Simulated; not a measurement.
SiGe$_{2}$H (H-bridged), quartet: the ladder up to RCCSDT(Q)

Geometry: that of the SiGe2H (H-bridged), doublet, kept fixed.

```yaml
atoms:
  - { symbol: Ge, position_ang: [0.0021, -0.2248, 2.0068] }
  - { symbol: Si, position_ang: [0.0000, -0.5172, -0.2080] }
  - { symbol: Ge, position_ang: [0.0020, -0.2109, -2.4989] }
  - { symbol: H, position_ang: [-0.0040, 0.9529, 0.7001] }
```

Basis cc-pVDZ. Correlated methods freeze the noble-gas cores and the filled d shells of p-block atoms, which leaves 13 electrons in 44 orbitals. R marks a restricted (for open shells ROHF) determinant. No spin–orbit coupling is included, and no scalar relativity.

Full CI isn't at hand for all of this; RCCSDT(Q) serves as the reference, and is uncertain by the last step of the cluster series or more.

For open shells CISD is restricted-active-space CI with the open shells as a complete middle space.

The UHF ⟨S²⟩ is 3.788 and the T1 diagnostic (RCCSD) is 0.0285. The largest doubles amplitude (RCCSD) is 0.067.

**Question.** From what is known of these methods and the diagnostics, rank them by the size of their error in total energy against RCCSDT(Q) in cc-pVDZ, smallest first (an estimate: the text doesn't fix the numbers).
A. RCCSD(T)
B. RMP2
C. CISD
D. RCCSD
E. RCCSDT

**Answer.** E (0.67 kcal/mol), A (2.00 kcal/mol), D (9.99 kcal/mol), C (28.12 kcal/mol), B (34.81 kcal/mol).

All errors are against RCCSDT(Q) in cc-pVDZ. Within each family the higher level lies nearer, as is usual though not guaranteed.

Timing: 96 timed runs behind this (inputs of 4 atoms; 3 unconverged or failed) lasted 3 s to 5.2 min of wall time each (median 28 s), on one thread of Arm Neoverse V2. Of these: CCSD(T)/cc-pVDZ (11 runs), 11 s to 2 min each; CCSDT(Q)/cc-pVDZ (10 runs), 31 s to 5.2 min each. Launch command: `dft run in.yaml --threads 1 --pin off --events-out ev --progress --plain --max-ram 2393MiB`. Each time covers all that its run computed. The hosts were shared, and the program was a development build.
